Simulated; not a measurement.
Program: an electronic-structure code.

Input:

```yaml
crystal:
  periodic: [false, false, false]
  atoms:
    - { symbol: Al, position_ang: [-0.006398, 0.0, -0.003699] }
    - { symbol: H, position_ang: [-0.072743, 0.0, 1.569038] }
    - { symbol: H, position_ang: [1.322465, 0.0, -0.847513] }
    - { symbol: Cl, position_ang: [0.143602, 0.1, -0.003699] }
basis:
  gaussian: { orbitals: def2-TZVP }
hamiltonian:
  xc: r2scan
  dispersion: d4
md:
  timestep: 1.0
  n_steps: 25
  ensemble: nve_milne
  temperature: 100.0
  initial_velocities: maxwell_boltzmann
  seed: 648225
  masses: [{ species: H, mass: 10.0 }]
```

Run as:

```bash
$ dft run input.yaml --threads 2 --pin off --max-ram 3072MiB --backend cpu --events-out ev --progress --plain --runs-dir out
```

Is this a sound run?

The last atom was typed 0.18 Å from the first. The program accepted the input, but its numbers aren't properties of this system. The run was cut off at its time limit.

```
md step     0: t =     0.00 fs  T =   100.0 K  F+E_penalty+E_count = -13106.56838144 eV  E_kin = 0.025852 eV  conserved = -13106.54252944 eV  (146 SCF iters)
md step     1: t =     1.00 fs  T = 1258094615.8 K  F+E_penalty+E_count = -19140.32516336 eV  E_kin = 325242.617397 eV  conserved = 306078.65949480 eV  (1355 SCF iters)
md step     2: t =     2.00 fs  T = 428160641.1 K  F+E_penalty+E_count = -19140.27312383 eV  E_kin = 110688.088024 eV  conserved = 91524.18216212 eV  (554 SCF iters)
md step     3: t =     3.00 fs  T = 873710287.4 K  F+E_penalty+E_count = -19140.24829175 eV  E_kin = 225871.581641 eV  conserved = 206707.70061068 eV  (656 SCF iters)
Error: SIGTERM received: run cancelled behind 458 evaluations of the mean field
```

The r2SCAN-D4/def2-TZVP dynamics run behind this (4 atoms in its input) was stopped at its time limit after 90 s of wall time on 2 threads of Arm Neoverse V2, with a peak memory of 0.15 GiB. The host was shared, and the program was a development build.
